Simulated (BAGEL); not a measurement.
**N2 (nitrogen): a chain of runs**

Wanted: a single-point energy (HF/jul-cc-pV(D+d)Z), then state gradients and their coupling (CASSCF(2,2)/jul-cc-pV(D+d)Z) of N2 (nitrogen). 

The calculation is run with BAGEL 1.2.2.

## (1) The molecule

The species is N2 (2 atoms), meant as a singlet with charge 0. SMILES: `N#N`. Geometry: relaxed at PBE0-D4/def2-TZVP.

Bond lengths: N1–N2 1.090 Å.

## (2) A single-point energy at HF/jul-cc-pV(D+d)Z (density fitting with cc-pvtz-jkfit) (run 1)

File job.json:

```json
{ "bagel" : [

{
  "title" : "molecule",
  "basis" : "jul-cc-pv_d+d_z.json",
  "df_basis" : "cc-pvtz-jkfit",
  "angstrom" : "true",
  "geometry" : [
    { "atom" : "N", "xyz" : [       0.465500,      -0.150300,       0.239800 ] },
    { "atom" : "N", "xyz" : [      -0.465500,       0.150300,      -0.239800 ] }
  ]
},

{
  "title" : "hf"
},

{
  "title" : "print",
  "file" : "orbitals.molden",
  "orbitals" : "true"
}

]}
```

The basis set jul-cc-pV(D+d)Z is read from a file made from the Basis Set Exchange's data (not shown).

The run is started by

```console
$ BAGEL_NUM_THREADS=1 BAGEL job.json > job.out
```

Output:

```text
* using 1 threads per process

  ===============================================================
  ===============================================================

  *** Geometry ***

  { "atom" : "N", "xyz" : [      0.879668,     -0.284026,      0.453156 ] },
  { "atom" : "N", "xyz" : [     -0.879668,      0.284026,     -0.453156 ] },

  Number of auxiliary basis functions:      158

  Since a DF basis is specified, we compute 2- and 3-index integrals:
    o Being stored without compression. Storage requirement is 0.003 GB

  Number of basis functions:       46
  Number of electrons      :       14

    * METHOD: MOLECULE                             0.02

  *** RHF ***

  === Nuclear Repulsion ===
    23.7983417694

      * DIIS with orbital gradients will be used.

  === RHF iteration (jul-cc-pv_d+d_z.json) ===
      0       -108.94006247          0.01070598           0.00
      1       -108.96005092          0.00324323           0.00
      2       -108.96133610          0.00077697           0.00
      3       -108.96143382          0.00005440           0.00
      4       -108.96143422          0.00000659           0.00
      5       -108.96143423          0.00000092           0.00
      6       -108.96143423          0.00000019           0.00
      7       -108.96143423          0.00000001           0.00
      8       -108.96143423          0.00000000           0.00
    * SCF iteration converged.

    * Permanent dipole moment:
           (   -0.000000,     0.000000,    -0.000000) a.u.

    * METHOD: HF                                   0.03

    * METHOD: PRINT                                0.00

  ===============================================================
```

It took 0.5 s on 1 thread of Intel Xeon Platinum 8559C (Emerald Rapids), shared host; peak memory 0.16 GiB.

## (3) State gradients and their coupling at CASSCF(2,2)/jul-cc-pV(D+d)Z (density fitting with cc-pvtz-jkfit, 2 states averaged) (run 2)

File casscf.json:

```json
{ "bagel": [

{
  "title": "molecule",
  "basis": "jul-cc-pv_d+d_z.json",
  "df_basis": "cc-pvtz-jkfit",
  "angstrom": true,
  "geometry": [
    { "atom": "N", "xyz": [       0.465500,      -0.150300,       0.239800 ] },
    { "atom": "N", "xyz": [      -0.465500,       0.150300,      -0.239800 ] }
  ]
},

{
  "title": "hf"
},

{
  "title": "forces",
  "dipole": true,
  "grads": [
    {
      "title": "force",
      "target": 0
    },
    {
      "title": "force",
      "target": 1
    },
    {
      "title": "nacme",
      "target": 0,
      "target2": 1,
      "nacmtype": "full"
    }
  ],
  "method": [
    {
      "title": "casscf",
      "nstate": 2,
      "nact": 2,
      "nclosed": 6,
      "active": [3, 32],
      "maxiter": 200,
      "natocc": true
    }
  ]
}

]}
```

The basis set jul-cc-pV(D+d)Z is read from a file made from the Basis Set Exchange's data (not shown).

The run is started by

```console
$ BAGEL_NUM_THREADS=1 BAGEL casscf.json > casscf.out
```

Output:

```text
* using 1 threads per process

  ===============================================================
  ===============================================================

  *** Geometry ***

  { "atom" : "N", "xyz" : [      0.879668,     -0.284026,      0.453156 ] },
  { "atom" : "N", "xyz" : [     -0.879668,      0.284026,     -0.453156 ] },

  Number of auxiliary basis functions:      158

  Since a DF basis is specified, we compute 2- and 3-index integrals:
    o Being stored without compression. Storage requirement is 0.003 GB

  Number of basis functions:       46
  Number of electrons      :       14

    * METHOD: MOLECULE                             0.02

  *** RHF ***

  === Nuclear Repulsion ===
    23.7983417694

      * DIIS with orbital gradients will be used.

  === RHF iteration (jul-cc-pv_d+d_z.json) ===
      0       -108.94006247          0.01070598           0.00
      1       -108.96005092          0.00324323           0.00
      2       -108.96133610          0.00077697           0.00
[... 5 lines of this table left out ...]
      8       -108.96143423          0.00000000           0.00
    * SCF iteration converged.

    * Permanent dipole moment:
           (   -0.000000,     0.000000,    -0.000000) a.u.

    * METHOD: HF                                   0.03

[... 24 lines left out ...]
    * Second-order optimization converged. *
[... 12 lines left out ...]
     * ci vector, state   0, <S^2> = 0.0000
[... 2 lines left out ...]
     * ci vector, state   1, <S^2> = 0.0000
[... 2 lines left out ...]
    * Permanent dipole moment: CASSCF unrelaxed dipole moment: 0
[... 2 lines left out ...]
    * Permanent dipole moment: CASSCF unrelaxed dipole moment: 1
[... 2 lines left out ...]
    * Permanent dipole moment: CASSCF unrelaxed dipole moment: 1 - 0
[... 2 lines left out ...]
  * CASSCF dipole moments
[... 1 line left out ...]
    * State             0 :   (    0.000000,    -0.000000,     0.000000) a.u.
[... 1 line left out ...]
    * State             1 :   (    0.000001,    -0.000000,     0.000001) a.u.
[... 4 lines left out ...]
    * Permanent dipole moment: Unrelaxed
[... 9 lines left out ...]
    * Permanent dipole moment: Relaxed
[... 14 lines left out ...]
    * Permanent dipole moment: Unrelaxed
[... 4 lines left out ...]
         0      0.0008565453     0.0003599399      0.00
         1      0.0001529589     0.0006021122      0.00
         2      0.0000417266     0.0008149977      0.00
[... 11 lines of this table left out ...]
        14      0.0000000004     0.0000000003      0.00
    * Permanent dipole moment: Relaxed
           (   -0.000009,     0.000003,    -0.000005) a.u.

  * Nuclear energy gradient

    o Atom   0
        x         -0.0092231634
        y          0.0029779623
        z         -0.0047512666
    o Atom   1
        x          0.0092231634
        y         -0.0029779623
        z          0.0047512666
  * Gradient computed with                              0.16

  === NACME evaluation ===

    * NACME Target states: 0 - 1
    * Energy gap is:       -14.1491010375 eV

    * Permanent dipole moment: Transition dipole moment between 0 - 1
           (    0.423532,    -0.136749,     0.218180) a.u.

    * Oscillator strength for transition between 0 - 1 -0.085165 a.u.

  === CASSCF Z-vector iteration ===

         0      0.0009718448     0.0101453830      0.00
         1      0.0009459884     0.0106569297      0.00
         2      0.0007938710     0.0110257135      0.00
[... 11 lines of this table left out ...]
        14      0.0000000015     0.0000000006      0.00
    * Permanent dipole moment: Relaxed
           (   -2.879708,     0.929796,    -1.483467) a.u.

  * Nuclear energy gradient

    o Atom   0
        x          0.1278239575
        y         -0.0412716229
        z          0.0658478741
    o Atom   1
        x          0.1278239202
        y         -0.0412716124
        z          0.0658478532
  * Gradient computed with                              0.14

    * METHOD: FORCES                               0.70

  ===============================================================
```

Wall time 1.2 s (1 thread of Intel Xeon Platinum 8559C (Emerald Rapids), shared host); peak memory 0.16 GiB.

## (4) Outcome

| quantity | value |
| --- | --- |
| run 1, HF/jul-cc-pV(D+d)Z: total energy | -108.96143 Eh |
| run 1, HF/jul-cc-pV(D+d)Z: dipole moment | 0.00 D |
| run 1, HF/jul-cc-pV(D+d)Z: HOMO energy | -16.84 eV |
| run 1, HF/jul-cc-pV(D+d)Z: LUMO energy | 2.82 eV |
| run 1, HF/jul-cc-pV(D+d)Z: HOMO–LUMO gap | 19.66 eV |
| run 2, CASSCF(2,2)/jul-cc-pV(D+d)Z: energy of the lowest of 2 roots | -108.95024 Eh |
| run 2, CASSCF(2,2)/jul-cc-pV(D+d)Z: largest force on an atom | 2.091 eV/Å |
| run 2, CASSCF(2,2)/jul-cc-pV(D+d)Z: lowest excitation energy within this active space | 14.15 eV |

The brightest of the 1 transitions from the ground state lies at 14.15 eV (88 nm, f = 0.085). The largest force (run 2, CASSCF(2,2)/jul-cc-pV(D+d)Z) is 2.09 eV/Å: the shape isn't a stationary point for this species at this level.
